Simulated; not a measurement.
# CHN: search for a transition state

Is there a first-order saddle for this 1,2-shift, which should form H1–N3 and break H1–C2, and which two structures does it connect?

Method: PBE0-D4, def2-SVP first, then def2-TZVP; program: unnamed code, Gaussian basis.

76 further runs of the same task are left out: 76 set aside as unsound or not needed.

### 1 The system as given

The guess: 3 atoms, charge 0, spin multiplicity 1.

Atoms are counted from 1 here; the program's logs count them from 0.

Bond lengths: H1–C2 1.162 Å, H1–N3 1.319 Å, C2–N3 1.203 Å. Angles: C2–H1–N3 57.6°, H1–C2–N3 67.8°, H1–N3–C2 54.6°.

Geometry (Å):

```xyz
3
charge 0, multiplicity 1
H     0.56570    0.35720   -0.27990
C    -0.58520    0.23310   -0.17750
N     0.01950   -0.59030    0.45740
```

Distances that are to change: H1–N3 1.32 Å, H1–C2 1.16 Å.

### 2 Relaxing the guess with the reacting distances held

hold/in.yaml

```yaml
crystal:
  periodic: [false, false, false]
  atoms:
    - {symbol: H, position_ang: [0.565700, 0.357200, -0.279900]}
    - {symbol: C, position_ang: [-0.585200, 0.233100, -0.177500]}
    - {symbol: N, position_ang: [0.019500, -0.590300, 0.457400]}
basis:
  gaussian: {orbitals: def2-SVP}
hamiltonian: {xc: pbe0, dispersion: d4}
relax: {f_tol: 0.04, max_steps: 150, escape_saddle: false, constraints: [{distance: [0, 2]}, {distance: [0, 1]}]}
```

Run with:

```sh
dft run in.yaml --threads 2 --pin off --events-out ev --progress --plain --max-ram 4352MiB
```

The runs that follow: Force constants to start from; Saddle search in the small basis; Saddle search in triple zeta; Checking the order of the point; Relaxing after a step of 0.30 Å one way along the mode; Relaxing after a step of 0.30 Å the other way along the mode.

**Question.** What will these runs give? Wanted: imaginary mode; barrier from the start side; barrier from the end side; energy of the step; pairs that change; zero-point energy at the saddle.

The runs gave:

```
                       quantity                       value
                 imaginary mode                  1128i cm⁻¹
    barrier from the start side                195.4 kJ/mol
      barrier from the end side                136.8 kJ/mol
             energy of the step                +58.6 kJ/mol
              pairs that change  H1–N3 formed, H1–C2 broken
zero-point energy at the saddle                    0.295 eV
```

What this shows: One imaginary mode, 1128i cm⁻¹, makes this a first-order saddle. It joins the planned start and end. At PBE0-D4/def2-TZVP the electronic barrier is 195.4 kJ/mol, about 79 kT at 298 K, and the step runs 58.6 kJ/mol uphill. The barrier is thin enough for tunnelling; the leading (Wigner) term alone is a factor of 2.2 at 298 K. A step off the saddle overshot and began above it in energy, so the link to its end is likely but not proven.

Cost: 84 of the runs behind this (inputs of 3 atoms) took 0.1 to 4.3 s of wall time each (median 0.4 s), on 2 threads of AMD EPYC 7B13. For example: PBE0-D4/def2-SVP (5 runs), 0.2 to 1.8 s each; PBE0-D4/def2-TZVPP (3 runs), 0.3 s each; PBE0-D4/def2-TZVP (2 runs), 2.8 to 3.9 s each; PBE0-D4/def2-TZVP vibrational analysis (3 runs), 2.7 to 4 s each. Each time covers all that its run computed. The hosts were shared, and the program was a development build.
